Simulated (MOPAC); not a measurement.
**C3H3NO (SMILES [H]/N=C\OC#C) at 6 levels**

We compute a comparison of 6 runs (MNDO, PM3, PM6, PM6-D3H4, PM6-DH+, RM1) of C3H3NO. 

The calculation is run with MOPAC 23.2.5.

7 further runs of the same task are left out: 4 that didn't finish, 3 set aside as unsound or not needed.

### 1 Starting point

C3H3NO: 8 atoms, total charge 0, spin state singlet. As SMILES, `[H]/N=C\OC#C`. The shape is that of a GFN2-xTB optimisation. This is one conformer, not always the lowest.

Bond lengths: C1–C2 1.198 Å, C2–O3 1.305 Å, O3–C4 1.363 Å, C4–N5 1.244 Å, C1–H6 1.047 Å, C4–H7 1.083 Å, N5–H8 1.019 Å. Angles: C1–C2–O3 177.3°, C2–O3–C4 119.1°, O3–C4–N5 129.9°, C2–C1–H6 174.5°, O3–C4–H7 109.6°, N5–C4–H7 120.5°, C4–N5–H8 115.8°.

### 2 Energy and forces at MNDO (run 1)

Input file c3h3no.mop:

```
MNDO 1SCF BONDS DISP GRADIENTS AUX(PRECISION=6) THREADS=1
C3H3NO

C -0.144180 1 1.216060 1 1.567160 1
C 0.475170 1 0.536730 1 0.799030 1
O 1.097660 1 -0.218590 1 -0.064430 1
C 0.377560 1 -0.846490 1 -1.036480 1
N -0.846100 1 -0.828980 1 -1.259820 1
H -0.597370 1 1.831110 1 2.282650 1
H 1.042250 1 -1.427920 1 -1.664050 1
H -1.404990 1 -0.261930 1 -0.624070 1
```

Launch:

```bash
$ mopac c3h3no.mop
```

c3h3no.out:

```text
MOPAC v23.2.5
MNDO CALCULATION RESULTS
[...]
           Empirical Formula: C3 H3 N O  =     8 atoms
      MOLECULAR POINT GROUP   :   Cs
[...]
     SCF FIELD WAS ACHIEVED
[...]
                              SUM =         48.15137 KCAL/MOL = FINAL HEAT OF FORMATION
          TOTAL ENERGY            =       -952.05972 EV
          ELECTRONIC ENERGY       =      -2756.78629 EV
          CORE-CORE REPULSION     =       1804.72656 EV
          COSMO AREA              =        107.00 SQUARE ANGSTROMS
          COSMO VOLUME            =         90.61 CUBIC ANGSTROMS
          GRADIENT NORM           =        134.84054          =       47.67333 PER ATOM
          IONIZATION POTENTIAL    =         10.345881 EV
          HOMO LUMO ENERGIES (EV) =        -10.346  0.904
          NO. OF FILLED LEVELS    =         13
          MOLECULAR WEIGHT        =         69.0628         POINT GROUP:  Cs
[...]
                             CARTESIAN COORDINATES
   1    C       -0.144180000     1.216060000     1.567160000
   2    C        0.475170000     0.536730000     0.799030000
   3    O        1.097660000    -0.218590000    -0.064430000
   4    C        0.377560000    -0.846490000    -1.036480000
   5    N       -0.846100000    -0.828980000    -1.259820000
   6    H       -0.597370000     1.831110000     2.282650000
   7    H        1.042250000    -1.427920000    -1.664050000
   8    H       -1.404990000    -0.261930000    -0.624070000
           Empirical Formula: C3 H3 N O  =     8 atoms
      MOLECULAR POINT GROUP   :   Cs
[...]
              NET ATOMIC CHARGES AND DIPOLE CONTRIBUTIONS
  ATOM NO.   TYPE          CHARGE      No. of ELECS.   s-Pop       p-Pop
    1          C          -0.136287        4.1363     1.21550     2.92078
    2          C          -0.045234        4.0452     1.16169     2.88355
    3          O          -0.149094        6.1491     1.78449     4.36460
    4          C           0.196814        3.8032     1.22922     2.57396
    5          N          -0.281973        5.2820     1.71441     3.56756
    6          H           0.176785        0.8232     0.82321
    7          H           0.123432        0.8766     0.87657
    8          H           0.115557        0.8844     0.88444
 DIPOLE           X         Y         Z       TOTAL
 POINT-CHG.     0.039     0.129     0.178     0.224
 HYBRID         0.111     0.587     0.794     0.993
 SUM            0.150     0.716     0.972     1.217
[...]
 * JOB ENDED NORMALLY *
[...]
```

Wall time 0.02 s (1 thread of Arm Neoverse V1, shared host).

### 3 Energy and gradient at PM3 (run 2)

Input file job.mop:

```
DISP BONDS GRADIENTS 1SCF PM3 AUX(PRECISION=6) T=10M THREADS=1
C3H3NO gradient

C     -0.144180 +1     1.216060 +1     1.567160 +1
C      0.475170 +1     0.536730 +1     0.799030 +1
O      1.097660 +1    -0.218590 +1    -0.064430 +1
C      0.377560 +1    -0.846490 +1    -1.036480 +1
N     -0.846100 +1    -0.828980 +1    -1.259820 +1
H     -0.597370 +1     1.831110 +1     2.282650 +1
H      1.042250 +1    -1.427920 +1    -1.664050 +1
H     -1.404990 +1    -0.261930 +1    -0.624070 +1
```

Launch:

```bash
$ mopac job.mop
```

job.out:

```text
MOPAC v23.2.5
PM3 CALCULATION RESULTS
[...]
           Empirical Formula: C3 H3 N O  =     8 atoms
      MOLECULAR POINT GROUP   :   Cs
[...]
     SCF FIELD WAS ACHIEVED
[...]
                              SUM =         48.50598 KCAL/MOL = FINAL HEAT OF FORMATION
          TOTAL ENERGY            =       -854.25469 EV
          ELECTRONIC ENERGY       =      -2625.45411 EV
          CORE-CORE REPULSION     =       1771.19942 EV
          COSMO AREA              =        107.00 SQUARE ANGSTROMS
          COSMO VOLUME            =         90.61 CUBIC ANGSTROMS
          GRADIENT NORM           =        132.20191          =       46.74044 PER ATOM
          IONIZATION POTENTIAL    =         10.441330 EV
          HOMO LUMO ENERGIES (EV) =        -10.441  0.740
          NO. OF FILLED LEVELS    =         13
          MOLECULAR WEIGHT        =         69.0628         POINT GROUP:  Cs
[...]
                             CARTESIAN COORDINATES
   1    C       -0.144180000     1.216060000     1.567160000
   2    C        0.475170000     0.536730000     0.799030000
   3    O        1.097660000    -0.218590000    -0.064430000
   4    C        0.377560000    -0.846490000    -1.036480000
   5    N       -0.846100000    -0.828980000    -1.259820000
   6    H       -0.597370000     1.831110000     2.282650000
   7    H        1.042250000    -1.427920000    -1.664050000
   8    H       -1.404990000    -0.261930000    -0.624070000
           Empirical Formula: C3 H3 N O  =     8 atoms
      MOLECULAR POINT GROUP   :   Cs
[...]
              NET ATOMIC CHARGES AND DIPOLE CONTRIBUTIONS
  ATOM NO.   TYPE          CHARGE      No. of ELECS.   s-Pop       p-Pop
    1          C          -0.191251        4.1913     1.20264     2.98861
    2          C          -0.075022        4.0750     1.16447     2.91055
    3          O          -0.059671        6.0597     1.79858     4.26109
    4          C           0.046952        3.9530     1.21396     2.73908
    5          N          -0.155663        5.1557     1.60049     3.55517
    6          H           0.204845        0.7952     0.79515
    7          H           0.142363        0.8576     0.85764
    8          H           0.087449        0.9126     0.91255
 DIPOLE           X         Y         Z       TOTAL
 POINT-CHG.    -0.101    -0.104    -0.155     0.212
 HYBRID         0.268     0.686     0.955     1.206
 SUM            0.167     0.582     0.800     1.003
[...]
 * JOB ENDED NORMALLY *
[...]
```

Wall time 0.02 s (1 thread of Arm Neoverse V1, shared host).

Runs 3 to 5 aren't shown in full; the table further down has their settings and results.

### 4 Energy and gradient at RM1 (run 6)

Input file job.mop:

```
RM1 GRADIENTS 1SCF DISP BONDS AUX(PRECISION=6) T=10M THREADS=1
RM1 gradient

C     -0.144180 1     1.216060 1     1.567160 1
C      0.475170 1     0.536730 1     0.799030 1
O      1.097660 1    -0.218590 1    -0.064430 1
C      0.377560 1    -0.846490 1    -1.036480 1
N     -0.846100 1    -0.828980 1    -1.259820 1
H     -0.597370 1     1.831110 1     2.282650 1
H      1.042250 1    -1.427920 1    -1.664050 1
H     -1.404990 1    -0.261930 1    -0.624070 1
```

Launch:

```bash
$ mopac job.mop
```

job.out:

```text
MOPAC v23.2.5
RM1 CALCULATION RESULTS
[...]
           Empirical Formula: C3 H3 N O  =     8 atoms
      MOLECULAR POINT GROUP   :   Cs
[...]
     SCF FIELD WAS ACHIEVED
[...]
                              SUM =         46.63836 KCAL/MOL = FINAL HEAT OF FORMATION
          TOTAL ENERGY            =       -941.08204 EV
          ELECTRONIC ENERGY       =      -2748.96165 EV
          CORE-CORE REPULSION     =       1807.87961 EV
          COSMO AREA              =        107.00 SQUARE ANGSTROMS
          COSMO VOLUME            =         90.61 CUBIC ANGSTROMS
          GRADIENT NORM           =        114.55334          =       40.50072 PER ATOM
          IONIZATION POTENTIAL    =         10.430782 EV
          HOMO LUMO ENERGIES (EV) =        -10.431  0.930
          NO. OF FILLED LEVELS    =         13
          MOLECULAR WEIGHT        =         69.0628         POINT GROUP:  Cs
[...]
                             CARTESIAN COORDINATES
   1    C       -0.144180000     1.216060000     1.567160000
   2    C        0.475170000     0.536730000     0.799030000
   3    O        1.097660000    -0.218590000    -0.064430000
   4    C        0.377560000    -0.846490000    -1.036480000
   5    N       -0.846100000    -0.828980000    -1.259820000
   6    H       -0.597370000     1.831110000     2.282650000
   7    H        1.042250000    -1.427920000    -1.664050000
   8    H       -1.404990000    -0.261930000    -0.624070000
           Empirical Formula: C3 H3 N O  =     8 atoms
      MOLECULAR POINT GROUP   :   Cs
[...]
              NET ATOMIC CHARGES AND DIPOLE CONTRIBUTIONS
  ATOM NO.   TYPE          CHARGE      No. of ELECS.   s-Pop       p-Pop
    1          C          -0.200531        4.2005     1.20262     2.99791
    2          C          -0.039765        4.0398     1.15714     2.88263
    3          O          -0.148335        6.1483     1.83757     4.31077
    4          C           0.179752        3.8202     1.19522     2.62503
    5          N          -0.368733        5.3687     1.72421     3.64453
    6          H           0.211747        0.7883     0.78825
    7          H           0.176721        0.8233     0.82328
    8          H           0.189145        0.8109     0.81086
 DIPOLE           X         Y         Z       TOTAL
 POINT-CHG.     0.091     0.032     0.062     0.115
 HYBRID         0.023     0.525     0.695     0.871
 SUM            0.114     0.557     0.757     0.947
[...]
 * JOB ENDED NORMALLY *
[...]
```

Wall time 0.02 s (1 thread of Arm Neoverse V1, shared host).

### 5 The series

| run | level | task | keywords | heat of formation (kcal/mol) | dipole moment (D) | HOMO energy (eV) | LUMO energy (eV) | wall time |
| --- | --- | --- | --- | --- | --- | --- | --- | --- |
| 1 | MNDO | gradient | BONDS DISP | 48.15 | 1.22 | -10.35 | 0.90 | 0.02 s |
| 2 | PM3 | gradient | BONDS DISP | 48.51 | 1.00 | -10.44 | 0.74 | 0.02 s |
| 3 | PM6 | gradient | BONDS DISP | 53.95 | 0.83 | -10.58 | 0.21 | 0.02 s |
| 4 | PM6-D3H4 | gradient | BONDS DISP | 53.56 | 0.83 | -10.58 | 0.21 | 0.04 s |
| 5 | PM6-DH+ (COSMO chloroform) | properties | CAMP-KING DISP ESP PL | 49.41 | 1.06 | -10.60 | 0.23 | 0.1 s |
| 6 | RM1 | gradient | BONDS DISP | 46.64 | 0.95 | -10.43 | 0.93 | 0.02 s |

### 6 Outcome

```
                                        quantity          value
                             run 6: total energy   -34.58413 Eh
                            run 6: dipole moment         0.95 D
                              run 6: HOMO energy      -10.43 eV
                              run 6: LUMO energy        0.93 eV
                            run 6: HOMO–LUMO gap       11.36 eV
run 6: heat of formation at this unrelaxed shape  46.6 kcal/mol
                 run 6: largest force on an atom     2.770 eV/Å
```

What this shows: The dipole moment (its size) runs from 0.83 D (PM6) to 1.22 D (MNDO). The HOMO–LUMO gap runs from 10.79 eV (PM6) to 11.36 eV (RM1). Force-field and semi-empirical energies have zeros of their own, so their totals don't compare. All runs together took 0.22 s, the longest 0.1 s.
